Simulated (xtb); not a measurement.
xtb input:

```bash
xtb mol.xyz --gfn 2 --sp --chrg -1 --uhf 1
```
mol.xyz:
```
2

Na    -0.00000000    -0.00000000    -1.43481058
Cl     0.00000000     0.00000000     0.92840684
```

Which total energy does the run end on?

-4.95413 Eh (GFN2-xTB).
